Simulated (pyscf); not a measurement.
One four-centre exchange on the doublet surface with elements of a group swapped. ωB97M-D3(BJ)/def2-TZVP, kJ/mol, from the separated reactants. PySCF, gas phase, ωB97X-D3(BJ)/def2-SVP geometries.

```
step                                                   barrier  reaction energy  imaginary mode (i cm⁻¹)
-----------------------------------------------------  -------  ---------------  -----------------------
[HO–Nb(Cl)(Cl)–Cl]• + HCl → H₂O + [Cl–Nb(Cl)(Cl)–Cl]•      1.2            -16.9                      768
[HO–V(Cl)(Cl)–Cl]• + HCl -> [Cl–V(Cl)(Cl)–Cl]• + H₂O       [?]              [?]                     1011
```

### Question
Complete the blanks.

### Answer

- [HO–V(Cl)(Cl)–Cl]• + HCl -> [Cl–V(Cl)(Cl)–Cl]• + H₂O, barrier: 41.3
- [HO–V(Cl)(Cl)–Cl]• + HCl -> [Cl–V(Cl)(Cl)–Cl]• + H₂O, reaction energy: -4.9

Row 1: On the reactant side the descent ends in an adduct with a Cl–Nb contact, 20.5 kJ/mol under the saddle at ωB97X-D3(BJ)/def2-TZVP. On the product side the descent ends in an adduct with a Nb–O contact (not fully relaxed), 81.6 kJ/mol under the separated species and 95.2 kJ/mol under the saddle at ωB97X-D3(BJ)/def2-TZVP. Row 2: On the product side the descent ends in an adduct with a O–V contact, 45.8 kJ/mol under the separated species and 88.8 kJ/mol under the saddle at ωB97X-D3(BJ)/def2-TZVP. Each row is the saddle that its search found. Open-shell species with a d-block atom are single-reference here; other states, and whether the spin sits on metal or ligand, were not checked. Elements past Kr carry the def2 core potentials, without spin-orbit coupling.
